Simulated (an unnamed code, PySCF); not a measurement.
Potential energy curve for CHF₃, SMILES FC(F)F. The C2–H5 bond (C2 also carries F, F, F; H5 carries nothing else) is pulled apart rigidly from the PBE0/def2-TZVP optimised geometry.

- UKS-PBE = unrestricted PBE/cc-pVDZ run with the unnamed code
- UKS-B3LYP/6-31G* = PySCF 2.14.0 with unrestricted B3LYP/6-31G*, spherical d
- UMP2/6-31G* = unrestricted MP2 (frozen core)/6-31G*, spherical d run with PySCF
- UCCSD(T) = CCSD(T) on UHF/cc-pVDZ, 4 core orbitals frozen (PySCF)

Energies are in kcal/mol, each relative to the lowest point of its own curve near equilibrium.

```tsv
R / Å	UKS-PBE	UKS-B3LYP/6-31G*	UMP2/6-31G*	UCCSD(T)
0.87	35.1	31.4	31.4	34.4
0.94	15.1	12.7	12.5	14.4
0.98	8.1	6.4	6.2	7.5
1.02	3.6	2.5	2.3	…
1.07	0.5	0.2	0.2	…
1.09	0.0	0.0	0.0	0.0
1.14	0.0	…	0.9	0.5
1.19	…	3.0	3.4	2.5
1.27	6.2	8.7	9.6	8.0
1.36	13.5	17.0	18.5	16.4
1.48	24.8	29.5	31.8	29.0
1.65	41.5	47.6	…	47.1
1.80	55.4	62.7	76.5	62.1
1.95	68.1	76.4	…	75.1
2.20	86.1	93.2	97.6	92.4
2.43	96.1	101.3	101.1	102.3
2.64	100.8	105.4	102.6	106.5
2.94	103.8	108.3	103.6	108.6
3.31	105.2	109.8	104.1	109.3
3.78	105.8	110.5	104.3	109.6
```

Problem. Some entries are withheld; supply them.

Solution. 
- 1.02, UCCSD(T): 3.1
- 1.07, UCCSD(T): 0.4
- 1.14, UKS-B3LYP/6-31G*: 0.7
- 1.19, UKS-PBE: 1.6
- 1.65, UMP2/6-31G*: 54.5
- 1.95, UMP2/6-31G*: 88.3

The unrestricted determinant behind UKS-PBE, UKS-B3LYP/6-31G* is spin-contaminated at 2.20 to 3.78 Å (<S²> up to 1.0, against 0.00 for a pure singlet). The unrestricted determinant behind UMP2/6-31G*, UCCSD(T) is spin-contaminated at 1.65 to 3.78 Å (<S²> up to 1.0, against 0.00 for a pure singlet).
